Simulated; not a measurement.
The input, for the program:

```yaml
crystal:
  periodic: [false, false, false]
  atoms:
    - {symbol: B, position_ang: [0.000000, 0.084416, 0.783587]}
    - {symbol: C, position_ang: [0.000000, -0.120961, -0.584032]}
    - {symbol: H, position_ang: [0.000000, 0.535945, -1.445249]}
basis:
  gaussian: {orbitals: 6-31G, fitting: {mean_field: def2-universal-jkfit}}
total_charge: 1
magnetization: {spin_polarized: false, initial_magnetization: 1}
hamiltonian: {xc: {name: B3LYP}}
correlation: {method: fic_mrcisd_q, electrons: all}
output: {forces: true}
```

```sh
$ dft run in.yaml --threads 1 --pin off --events-out ev --progress --plain --max-ram 2393MiB
```

Task: One thing in this input was set wrong on purpose, beside settings that are merely unusual. What is the gravest fault, and what does the program do?

Result: Method needs an active space. How the run ends: refused.
```
Error: this correlation method needs an active space: name one as the reference
```

Timing: the CCSD(T)/6-31G run behind this (3 atoms in its input) lasted 0.03 s of wall time on one thread of AMD EPYC 7B13. The host was shared with other jobs. The program was a development build.
